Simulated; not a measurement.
hcp Be, treated with HSE06 (plane waves, PAW).

An unreconstructed slab of the (0001) face, at its r²SCAN geometry and not relaxed further under HSE06, has 6 atoms, two equal faces of 4.435 Å² each and an energy of -556.0592 eV. A bulk cell of 2 atoms with the same orientation and in-plane k mesh has -185.7336 eV. Energies are extrapolated to zero smearing.

Settings: plane-wave cutoff 500 eV, 12×12×1 k mesh (along the axes of the cell as run), Fermi–Dirac smearing 0.1 eV, scalar-relativistic PAW data made under PBE.

Worked out: γ = (E_slab − N E_bulk per atom)/2A = [-556.0592 − 6 × (-185.7336/2)]/(2 × 4.435) = 0.1287 eV/Å². With 16.022 J/m² per eV/Å² this is 2.06 J/m², or 0.57 eV per surface cell and face.

Note: exact exchange on metals is sensitive to the k mesh and can open a false gap; the run warned that its exchange threshold was loose for the stress.
